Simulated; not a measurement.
Born–Oppenheimer molecular dynamics of H9NSi2 (12 atoms, charge 0, multiplicity 1). It starts at the highest image of a converged band. Of that band: Neighbouring images differ by up to 2.3 eV, so the band resolves the path poorly. A vibrational analysis at the climbing image gives one clearly imaginary mode, 1370i cm⁻¹: a first-order saddle point.

All numbers below come from an electronic-structure code, RKS r2SCAN-D4/6-31G*.

```
ensemble                      : NVE (velocity Verlet)
time step                     : 0.5 fs
steps asked                   : 200
starting velocities drawn for : 300 K
seed                          : 2219
```

First frame:

```xyz
12
Properties=species:S:1:pos:R:3
Si -0.408 0.161 0.093
Si -0.047 -0.152 2.657
H -1.013 -0.677 3.671
H 1.117 -1.078 2.575
H 0.421 1.188 3.111
H 1.071 0.502 0.186
N -0.826 1.485 -0.907
H -1.763 1.696 -1.228
H -0.129 2.171 -1.173
H -0.467 -1.296 -0.204
H -2.075 0.082 0.485
H -1.396 0.048 1.392
```

(1) What does the run give?

(2) What happens to the structure?

(3) How do temperature and energy run in time?

Results:

(1) The run went to its last step.

```yaml
steps_done: 200
time_covered: 100 fs
mean_temperature_over_the_second_half: 1743 K
spread_of_the_potential_energy_over_the_second_half: 9.8 meV per atom
mean_potential_energy_of_the_second_half_above_the_start: -155.5 meV per atom
```

The conserved energy stayed within 0.37 meV per atom of its start (net change 0.16 meV per atom), so the integration is sound. The kinetic energy rose, since the run started high on the potential surface and went downhill. It ends in pieces (H2 + H7NSi2), so much of that is their flight and rotation, not heat. A run of 0.1 ps of so small a system gives no equilibrium averages. The orbitals stay closed-shell, which can raise the energy where a bond breaks towards radicals; this wasn't checked here.

(2) Between its relaxed ends the band would form Si1–H11, Si2–H12 and break Si1–Si2, H11–H12. These pairs go: Si1–H11 1.71 → 11.49 Å, Si2–H12 1.86 → 10.95 Å, Si1–Si2 2.61 → 2.49 Å, H11–H12 1.13 → 0.83 Å. In the last frame they stand as before the step (other bonds may differ from the relaxed reactants and products). Also parted: Si1–H12 1.64 → 10.89 Å. It ends as H2 + H7NSi2. Pairs count as bonded within 1.25 times the sum of covalent radii (0.12 Å more for H–H). The details hang on the random start.

(3) 
```json
{"time (fs)": "0", "T (K)": "300", "potential energy less start (eV)": "0.000", "conserved less start (meV/atom)": "0.00"}
{"time (fs)": "5", "T (K)": "186", "potential energy less start (eV)": "0.149", "conserved less start (meV/atom)": "0.07"}
{"time (fs)": "10", "T (K)": "183", "potential energy less start (eV)": "0.151", "conserved less start (meV/atom)": "0.05"}
{"time (fs)": "15", "T (K)": "339", "potential energy less start (eV)": "-0.048", "conserved less start (meV/atom)": "0.11"}
{"time (fs)": "20", "T (K)": "883", "potential energy less start (eV)": "-0.752", "conserved less start (meV/atom)": "0.16"}
{"time (fs)": "25", "T (K)": "1560", "potential energy less start (eV)": "-1.629", "conserved less start (meV/atom)": "-0.04"}
{"time (fs)": "30", "T (K)": "1744", "potential energy less start (eV)": "-1.867", "conserved less start (meV/atom)": "-0.07"}
{"time (fs)": "35", "T (K)": "1603", "potential energy less start (eV)": "-1.680", "conserved less start (meV/atom)": "0.35"}
{"time (fs)": "40", "T (K)": "1809", "potential energy less start (eV)": "-1.950", "conserved less start (meV/atom)": "0.04"}
{"time (fs)": "45", "T (K)": "1826", "potential energy less start (eV)": "-1.975", "conserved less start (meV/atom)": "-0.15"}
{"time (fs)": "50", "T (K)": "1578", "potential energy less start (eV)": "-1.650", "conserved less start (meV/atom)": "0.22"}
{"time (fs)": "55", "T (K)": "1569", "potential energy less start (eV)": "-1.639", "conserved less start (meV/atom)": "0.10"}
{"time (fs)": "60", "T (K)": "1819", "potential energy less start (eV)": "-1.966", "conserved less start (meV/atom)": "-0.22"}
{"time (fs)": "65", "T (K)": "1825", "potential energy less start (eV)": "-1.970", "conserved less start (meV/atom)": "0.10"}
{"time (fs)": "70", "T (K)": "1785", "potential energy less start (eV)": "-1.919", "conserved less start (meV/atom)": "0.08"}
{"time (fs)": "75", "T (K)": "1852", "potential energy less start (eV)": "-2.009", "conserved less start (meV/atom)": "-0.26"}
{"time (fs)": "80", "T (K)": "1743", "potential energy less start (eV)": "-1.864", "conserved less start (meV/atom)": "0.04"}
{"time (fs)": "85", "T (K)": "1753", "potential energy less start (eV)": "-1.877", "conserved less start (meV/atom)": "0.10"}
{"time (fs)": "90", "T (K)": "1807", "potential energy less start (eV)": "-1.951", "conserved less start (meV/atom)": "-0.26"}
{"time (fs)": "95", "T (K)": "1710", "potential energy less start (eV)": "-1.823", "conserved less start (meV/atom)": "-0.03"}
{"time (fs)": "100", "T (K)": "1609", "potential energy less start (eV)": "-1.690", "conserved less start (meV/atom)": "0.16"}
```

The run took 5.6 min on 1 thread of AMD EPYC 9R45 96-Core Processor (Zen 5), with other jobs on the host, peak memory 0.15 GiB.
